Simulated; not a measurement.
System: chalcopyrite AgAlS2. Method: PBEsol (PAW).

Run with plane-wave cutoff 520 eV, 8×8×8 k mesh, Fermi–Dirac smearing 0.01 eV, no spin polarisation, scalar-relativistic PAW data made under PBE.

On both sides of the equilibrium volume: at 20.269 Å³/atom the pressure is 1.58 GPa and the direct gap at Γ 1.886 eV; at 21.096 Å³/atom they are -1.41 GPa and 1.752 eV. The fitted bulk modulus is 74.4 GPa.

### Question
Work out the volume deformation potential of this gap and its pressure coefficient, in two ways.

### Answer
a_V = dE_g/d ln V = (1.752 − 1.886)/ln(21.096/20.269) = -3.35 eV. Since dP = −B d ln V, dE_g/dP = −a_V/B = 45 meV/GPa. Straight from the pressures: (1.886 − 1.752)/(1.58 − (-1.41)) = 45 meV/GPa. At this level and over this range the gap at Γ widens under pressure.

Spin–orbit coupling is not included.

Note: the bulk modulus comes from volumes at which shape and atoms were relaxed.
